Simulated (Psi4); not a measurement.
# doublet C4H9Cl+: levels of theory compared

We compute a comparison of 3 runs (UHF/STO-3G, UHF/3-21G, UB3LYP/6-31G*) of doublet C4H9Cl+. 

Program for the calculation: Psi4 1.11.

**1. The system as given**

C4H9Cl+: 14 atoms, total charge +1, spin state doublet. As SMILES of the parent species, `CCCCCl`. The shape is that of a PBE0-D4/def2-TZVP optimisation. This is one conformer, not always the lowest. That shape belongs to the parent species and isn't relaxed for this state.

Bond lengths: C1–C2 1.518 Å, C2–C3 1.519 Å, C3–C4 1.510 Å, C4–Cl5 1.790 Å, C1–H6 1.094 Å, C1–H7 1.093 Å, C1–H8 1.092 Å, C2–H9 1.094 Å, C2–H10 1.096 Å, C3–H11 1.095 Å, C3–H12 1.098 Å, C4–H13 1.091 Å, C4–H14 1.089 Å. Some angles: C1–C2–C3 112.5°, C2–C3–C4 114.4°, C3–C4–Cl5 112.2°, C1–C2–H9 109.9°, C1–C2–H10 109.8°, C3–C2–H9 109.1°, C3–C2–H10 109.1°, C2–C1–H6 111.4°, C2–C1–H7 111.1°, C2–C1–H8 111.4°.

**2. Energy and gradient at UHF/STO-3G (run 1)**

The input, calc.inp:

```
memory 1.6 GB

molecule {
  1 2
  C
  C 1 1.518341
  C 2 1.518929 1 112.5003
  C 3 1.510467 2 114.38025 1 179.34056
  Cl 4 1.79001 3 112.24541 2 65.49201
  H 1 1.093836 2 111.35415 3 -59.6984
  H 1 1.093486 6 107.52629 2 -121.87811
  H 1 1.091992 7 107.62386 6 115.76375
  H 2 1.093771 1 109.88104 8 58.3006
  H 2 1.096401 9 106.27113 3 -117.47746
  H 3 1.09505 4 109.15638 5 -58.31224
  H 3 1.097816 11 106.45642 4 115.12496
  H 4 1.090754 3 111.57618 11 -177.41267
  H 4 1.089104 13 108.86357 3 123.59614
  symmetry c1
}

set basis STO-3G
set reference uhf
set puream true
set e_convergence 1e-09
set d_convergence 1e-08
set scf_type pk
set maxiter 100

E, wfn = gradient('hf', return_wfn=True)
oeprop(wfn, 'WIBERG_LOWDIN_INDICES', 'DIPOLE', 'MULLIKEN_CHARGES', title='HF')
print_variables()
```

Run with:

```sh
$ psi4 -n 1 calc.inp calc.out
```

calc.out:

```text
[...]
  Running in c1 symmetry.
[...]
  Nuclear repulsion =  225.422271168254582
[...]
  Multiplicity = 2
[...]
  Nalpha       = 25
  Nbeta        = 24
[...]
    Number of basis functions: 38
[...]
   @UHF iter   1:  -608.95902491309698   -3.40570e+00   1.02108e-02 DIIS/ADIIS
[...]
   @UHF iter  30:  -609.12730398811573   -4.54747e-13   4.51942e-09 DIIS
[...]
   @S^2 Observed:                7.526943536E-01
[...]
  @UHF Final Energy:  -609.12730398811573
   => Energetics <=
    Nuclear Repulsion Energy =            225.4222711682545821
    One-Electron Energy =               -1271.5959653787090247
    Two-Electron Energy =                 437.0463902223386867
    Total Energy =                       -609.1273039881157274
  UHF NO Occupations:
  HONO-2 :   23  A 1.9998894
  HONO-1 :   24  A 1.9988200
[...]
  -Total Gradient:
     Atom            X                  Y                   Z
    ------   -----------------  -----------------  -----------------
       1        0.001176789965     0.005383561964     0.027904984725
       2       -0.004069042091    -0.031305696398    -0.015740630645
       3        0.013817060501     0.022740718024     0.035750921057
       4       -0.079103734562     0.021988556843     0.011715976011
       5        0.055855289390    -0.022464300241    -0.026681008837
       6        0.004373737467    -0.003166423626    -0.004297908967
       7       -0.004433709175    -0.002835606489    -0.003367699215
       8       -0.000241127789     0.003929777848    -0.005594083809
       9       -0.001220206998     0.001406172562     0.002822635257
      10        0.004217369971     0.003333835419     0.002793599429
      11       -0.004033151382    -0.000979711148    -0.001682466831
      12        0.002839637225    -0.001228786897    -0.009107253208
[...]
 Multipole Moments:
 ------------------------------------------------------------------------------------
     Multipole            Electronic (a.u.)      Nuclear  (a.u.)        Total (a.u.)
 ------------------------------------------------------------------------------------
 L = 1.  Multiply by 2.5417464519 to convert [e a0] to [Debye]
 Dipole X            :         -6.3545175            6.3900659            0.0355484
 Dipole Y            :         -1.2284945            0.4718938           -0.7566006
 Dipole Z            :         12.9742395          -11.3749506            1.5992889
 Magnitude           :                                                    1.7695856
[...]
  Mulliken Charges: (a.u.)
   Center  Symbol    Alpha    Beta     Spin     Total
       1     C     3.08693  3.08730 -0.00037 -0.17423
       2     C     3.05109  3.04541  0.00568 -0.09650
       3     C     3.06599  3.03534  0.03065 -0.10133
       4     C     2.99790  3.05922 -0.06132 -0.05712
       5    CL     8.75404  7.75885  0.99518  0.48711
       6     H     0.46233  0.46162  0.00071  0.07606
       7     H     0.46393  0.46388  0.00005  0.07220
       8     H     0.45642  0.45547  0.00095  0.08811
       9     H     0.47352  0.47522 -0.00169  0.05126
      10     H     0.46266  0.46259  0.00007  0.07474
      11     H     0.44801  0.45056 -0.00254  0.10143
[...]
```

Wall time 2.9 s (1 thread of Intel Xeon Platinum 8375C at 2.90GHz (Ice Lake), shared host); peak memory 0.18 GiB.

**3. A single-point energy at UHF/3-21G (run 2)**

The input, c4h9cl.py:

```python
import psi4

psi4.set_memory('1600 MB')
psi4.set_num_threads(1)
psi4.set_output_file('output.dat', False)

mol = psi4.geometry("""
1 2
C
C 1 1.518341
C 2 1.518929 1 112.5003
C 3 1.510467 2 114.38025 1 179.34056
Cl 4 1.79001 3 112.24541 2 65.49201
H 1 1.093836 2 111.35415 3 -59.6984
H 1 1.093486 6 107.52629 2 -121.87811
H 1 1.091992 7 107.62386 6 115.76375
H 2 1.093771 1 109.88104 8 58.3006
H 2 1.096401 9 106.27113 3 -117.47746
H 3 1.09505 4 109.15638 5 -58.31224
H 3 1.097816 11 106.45642 4 115.12496
H 4 1.090754 3 111.57618 11 -177.41267
H 4 1.089104 13 108.86357 3 123.59614
units angstrom
symmetry c1
no_reorient
no_com
""")

psi4.set_options({
    'reference': 'uhf',
    'puream': True,
    'e_convergence': 1e-09,
    'd_convergence': 1e-08,
    'scf_type': 'pk',
    'maxiter': 100,
})

E = psi4.energy('hf/3-21G')
print('E =', round(E, 9))
```

Run with:

```sh
$ python c4h9cl.py
```

output.dat:

```text
[...]
  Running in c1 symmetry.
[...]
  Nuclear repulsion =  225.422271168254554
[...]
  Multiplicity = 2
[...]
  Nalpha       = 25
  Nbeta        = 24
[...]
    Number of basis functions: 67
[...]
   @UHF iter   1:  -612.66201430949945   -1.97426e-01   5.20766e-03 ADIIS/DIIS
[...]
   @UHF iter  36:  -612.77380091699865   -5.91172e-12   2.60137e-09 DIIS
[...]
   @S^2 Observed:                7.540339375E-01
[...]
    Orbital Energies [Eh]
    ---------------------
    Alpha Occupied:
       1A   -104.472599     2A    -11.484857     3A    -11.372451
       4A    -11.335088     5A    -11.292988     6A    -10.866931
       7A     -8.346678     8A     -8.325445     9A     -8.320639
      10A     -1.501056    11A     -1.281562    12A     -1.181212
      13A     -1.066213    14A     -0.980931    15A     -0.912326
      16A     -0.883821    17A     -0.834623    18A     -0.808850
      19A     -0.783295    20A     -0.755936    21A     -0.712545
      22A     -0.696551    23A     -0.655887    24A     -0.634514
      25A     -0.626002
    Alpha Virtual:
[...]
  @UHF Final Energy:  -612.77380091699865
   => Energetics <=
    Nuclear Repulsion Energy =            225.4222711682545537
    One-Electron Energy =               -1277.2765276561872270
    Two-Electron Energy =                 439.0804555709340207
    Total Energy =                       -612.7738009169986526
  UHF NO Occupations:
  HONO-2 :   23  A 1.9995371
  HONO-1 :   24  A 1.9986816
[...]
 Multipole Moments:
 ------------------------------------------------------------------------------------
     Multipole            Electronic (a.u.)      Nuclear  (a.u.)        Total (a.u.)
 ------------------------------------------------------------------------------------
 L = 1.  Multiply by 2.5417464519 to convert [e a0] to [Debye]
 Dipole X            :         -6.3160135            6.3900659            0.0740525
 Dipole Y            :         -1.1677067            0.4718938           -0.6958129
 Dipole Z            :         12.7741659          -11.3749506            1.3992153
 Magnitude           :                                                    1.5644305
[...]
```

Standard output:

```text
E = -612.773800917
```

Run time: 4.8 s. Hardware: 1 thread of Intel Xeon Platinum 8375C at 2.90GHz (Ice Lake), shared host; peak memory 0.22 GiB.

**4. Energy and gradient at UB3LYP/6-31G(d) (spherical functions) (run 3)**

The input, c4h9cl.xyz:

```xyz
14
C4H9Cl
C     -1.524400     0.759500     0.972100
C     -0.619100     0.408500    -0.195200
C      0.553200    -0.463500     0.220100
C      1.473800    -0.851500    -0.912800
Cl     2.323200     0.561500    -1.610000
H     -1.939800    -0.138700     1.438100
H     -0.976300     1.307300     1.743600
H     -2.360800     1.385100     0.653500
H     -0.238300     1.323100    -0.658700
H     -1.195700    -0.111200    -0.969500
H      1.135500     0.036600     1.001100
H      0.177600    -1.396000     0.661200
H      0.925600    -1.313600    -1.734800
H      2.252500    -1.536300    -0.579900
```

The input, run.py:

```python
import numpy as np
from ase.calculators.psi4 import Psi4
from ase.io import read

a = read('c4h9cl.xyz')
calc = Psi4(atoms=a, method='b3lyp', basis='6-31G*', memory='1600MB', num_threads=1, charge=1, multiplicity=2, label='c4h9cl', reference='uks')
calc.psi4.set_options({'puream': True, 'e_convergence': 1e-09, 'd_convergence': 1e-08, 'scf_type': 'pk', 'dft_radial_points': 99, 'dft_spherical_points': 590, 'maxiter': 100})
a.calc = calc

forces = a.get_forces()
print(f'energy: {a.get_potential_energy():.6f} eV')
print('forces / eV A^-1')
print(np.round(forces, 5))
```

Run with:

```sh
$ python run.py
```

c4h9cl.dat:

```text
[...]
  Running in c1 symmetry.
[...]
  Nuclear repulsion =  225.422265171395651
[...]
  Multiplicity = 2
[...]
  Nalpha       = 25
  Nbeta        = 24
[...]
    Number of basis functions: 92
[...]
   @UKS iter   1:  -617.27684325288692    1.97852e-01   8.88823e-03 DIIS/ADIIS
[...]
   @UKS iter  26:  -617.66530266286532   -7.73070e-12   7.45855e-09 DIIS
[...]
   @S^2 Observed:                7.521906424E-01
[...]
    Orbital Energies [Eh]
    ---------------------
    Alpha Occupied:
       1A   -101.802735     2A    -10.465783     3A    -10.398218
       4A    -10.385612     5A    -10.348164     6A     -9.732531
       7A     -7.496163     8A     -7.492024     9A     -7.482335
      10A     -1.122498    11A     -1.008280    12A     -0.933305
      13A     -0.844073    14A     -0.787136    15A     -0.698983
      16A     -0.691361    17A     -0.656044    18A     -0.640692
      19A     -0.596891    20A     -0.583126    21A     -0.567504
      22A     -0.553685    23A     -0.538164    24A     -0.534905
      25A     -0.524125
    Alpha Virtual:
[...]
  @UKS Final Energy:  -617.66530266286532
   => Energetics <=
    Nuclear Repulsion Energy =            225.4222651713956509
    One-Electron Energy =               -1282.5630799873138130
    Two-Electron Energy =                 482.2876395420054791
    DFT Exchange-Correlation Energy =     -42.8121273889526108
    Empirical Dispersion Energy =           0.0000000000000000
    VV10 Nonlocal Energy =                  0.0000000000000000
    Total Energy =                       -617.6653026628653151
[...]
 Multipole Moments:
 ------------------------------------------------------------------------------------
     Multipole            Electronic (a.u.)      Nuclear  (a.u.)        Total (a.u.)
 ------------------------------------------------------------------------------------
 L = 1.  Multiply by 2.5417464519 to convert [e a0] to [Debye]
 Dipole X            :         10.3041547          -10.5497693           -0.2456146
 Dipole Y            :          1.7436554           -2.3539118           -0.6102565
 Dipole Z            :         -7.1017620            7.3216553            0.2198933
 Magnitude           :                                                    0.6936084
[...]
  -Total Gradient:
     Atom            X                  Y                   Z
    ------   -----------------  -----------------  -----------------
       1       -0.019981897464    -0.000035885896    -0.000508094220
       2        0.030782149530     0.004033547547     0.003267177350
       3       -0.024397579160     0.004960817229    -0.028031054343
       4        0.024067448290    -0.014266218321     0.017193344179
       5       -0.002869922849     0.001763996819    -0.000538707108
       6        0.008168687035     0.003012639969    -0.003478046788
       7       -0.001944488958     0.001501666157    -0.002171423267
       8        0.008242490794     0.001179772335     0.005943515592
       9       -0.012445649432    -0.008198212945     0.008259222974
      10        0.003485638486    -0.003993629808     0.003304962547
      11       -0.000073547840     0.000480967801    -0.001692513674
      12        0.001646949747     0.000337273590    -0.000184568975
[...]
```

Standard output:

```text
energy: -16807.528985 eV
forces / eV A^-1
[[ 1.02751  0.00185  0.02613]
 [-1.58288 -0.20741 -0.16801]
 [ 1.25457 -0.2551   1.44141]
 [-1.2376   0.7336  -0.88412]
 [ 0.14758 -0.09071  0.0277 ]
 [-0.42005 -0.15492  0.17885]
 [ 0.09999 -0.07722  0.11166]
 [-0.42385 -0.06067 -0.30563]
 [ 0.63998  0.42157 -0.42471]
 [-0.17924  0.20536 -0.16995]
 [ 0.00378 -0.02473  0.08703]
 [-0.08469 -0.01734  0.00949]
 [ 0.20422 -0.17582 -0.2594 ]
 [ 0.55059 -0.29841  0.32959]]
```

Run time: 2.4 min. Hardware: 1 thread of Intel Xeon Platinum 8375C at 2.90GHz (Ice Lake), shared host; peak memory 0.97 GiB.

**5. Overview of the runs**

| run | level | task | integration grid | energy (Eh) | HOMO energy (eV) | LUMO energy (eV) | ⟨S²⟩ | wall time |
| --- | --- | --- | --- | --- | --- | --- | --- | --- |
| 1 | UHF/STO-3G | gradient | – | -609.127304 | -16.41 | -8.22 | 0.753 | 2.9 s |
| 2 | UHF/3-21G | energy | – | -612.773801 | -17.02 | -8.71 | 0.754 | 4.8 s |
| 3 | UB3LYP/6-31G* (spherical functions) | gradient | 99 radial × 590 angular | -617.665303 | -14.12 | -12.70 | 0.752 | 2.4 min |

**6. Results**

| quantity | value |
| --- | --- |
| run 3: total energy | -617.66530 Eh |
| run 3: HOMO energy (highest over α and β) | -14.12 eV |
| run 3: LUMO energy (lowest over α and β) | -12.70 eV |
| run 3: ⟨S²⟩ | 0.752 |
| run 3: largest force on an atom | 1.928 eV/Å |

**Reading.** In run 1 the basis is minimal, so the values are rough. All runs together took 2.5 min, the longest 2.4 min.
